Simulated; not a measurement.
We consider cuprite Ag₂O, described by LDA (plane waves, PAW).

Settings: plane-wave cutoff 520 eV, 12×12×12 k mesh, Fermi–Dirac smearing 0.05 eV, no spin polarisation, scalar-relativistic PAW data made under PBE.

The cell has the measured lattice: a = b = c = 4.745 Å, α = β = γ = 90.00°.

Question: Estimate the Voigt–Reuss–Hill shear modulus (Hill average), elastic constant C44, Voigt–Reuss–Hill bulk modulus, elastic constant C11 and elastic constant C12 that the calculation returns.

Answer: 
Voigt–Reuss–Hill shear modulus (Hill average): 3.11 GPa
elastic constant C44: 2.55 GPa
Voigt–Reuss–Hill bulk modulus: 70.8 GPa
elastic constant C11: 76.3 GPa
elastic constant C12: 68.0 GPa

Note: the solid has no gap at this level, which affects its response; the cell isn't this level's own, so it is under a tension of about 6 GPa. That is larger than C44 and the shear modulus themselves, so these can differ strongly from those of the cell relaxed at this level.

Elastic constants are with the ions relaxed.

Computed values are for the static lattice.

Cost on a shared machine: very roughly 20 core-minutes.
